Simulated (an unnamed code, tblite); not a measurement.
Elastic constant C44 (GPa) of solids drawn from the class of tetrahedrally bonded semiconductors and semimetals, at two levels: GFN2-xTB tight binding with its D4 term, in tblite, supercell at the zone centre, Fermi filling at 1000 K (free energies), no spin polarisation (tblite), and r²SCAN in the unnamed code (PAW).

```
solid             GFN2-xTB  r²SCAN  shift (%)
----------------  --------  ------  ---------
zinc-blende InP       14.5    45.9       +217
zinc-blende BAs        105     157        +50
zinc-blende GaAs      19.6    60.4       +208
zinc-blende CdTe      13.2    19.9        +51
zinc-blende InAs      14.7    38.5       +162
zinc-blende ZnS       33.9    50.1        +48
zinc-blende ZnSe      22.5    41.5        +84
zinc-blende BP         153     197        +29
zinc-blende CuI       17.8    22.8        +28
cubic BN               410     468      +14.1
```

The shifts run from +14.1 % to +217 %, with a median of +50 %.

Of 10 rows, r²SCAN is the larger in 10 and the smaller in 0.

The unnamed code's runs of these crystals have no spin polarisation.

Spin–orbit coupling is left out, also for the solids with elements from indium on (zinc-blende InP, zinc-blende CdTe, zinc-blende InAs, zinc-blende CuI); its size isn't shown.

Each level is taken at its own relaxed cell, except GFN2-xTB for zinc-blende CuI, which is taken at the unrelaxed starting cell, so that row's shift also holds the effect of the cell. Caveats: the method was fitted mainly to molecules (GFN2-xTB: zinc-blende InP, zinc-blende BAs, zinc-blende GaAs, zinc-blende CdTe, zinc-blende InAs, zinc-blende ZnS and 4 more); the run uses a supercell at the zone centre in place of a k mesh (GFN2-xTB: zinc-blende InP, zinc-blende BAs, zinc-blende GaAs, zinc-blende CdTe, zinc-blende InAs, zinc-blende ZnS and 4 more). The unnamed code's density-functional and Hartree–Fock values are scalar-relativistic unless marked +SOC, with PAW data made under PBE.

The unnamed code is a first-principles code.
